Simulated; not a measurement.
**TlSe (I4/mcm, No. 140)**

Level of theory: PBE (plane waves, PAW).

Numerical settings: plane-wave cutoff 520 eV, scalar-relativistic PAW data made under PBE.

Cell (relaxed at this level):

```cif
data_Se4Tl4
_chemical_formula_sum 'Tl4 Se4'
_space_group_name_H-M_alt 'P 1'
_space_group_IT_number 1
_cell_length_a 7.27074
_cell_length_b 7.27074
_cell_length_c 7.27074
_cell_angle_alpha 98.816
_cell_angle_beta 98.816
_cell_angle_gamma 133.906
loop_
_space_group_symop_operation_xyz
  'x, y, z'
loop_
_atom_site_label
_atom_site_type_symbol
_atom_site_fract_x
_atom_site_fract_y
_atom_site_fract_z
_atom_site_occupancy
Tl1 Tl 0.80121 0.30121 0.10242 1
Tl2 Tl 0.30121 0.19879 0.50000 1
Tl3 Tl 0.69879 0.80121 0.50000 1
Tl4 Tl 0.19879 0.69879 0.89758 1
Se1 Se 0.75000 0.75000 0.00000 1
Se2 Se 0.25000 0.25000 0.00000 1
Se3 Se 0.75000 0.25000 0.50000 1
Se4 Se 0.25000 0.75000 0.50000 1
```

```
Property                     Value
-------------------  -------------
volume per atom      31.88 Å³/atom
lattice parameter a        9.464 Å
lattice parameter c        5.694 Å
```

Note: the cell is over a tenth larger than the published one (another phase or state, or a fault of the published cell, is possible); the bulk modulus comes from volumes at which shape and atoms were relaxed.

Spin–orbit coupling is not included; it can shift volumes and moduli of such heavy elements.

It cost very roughly 50 core-minutes of CPU time.
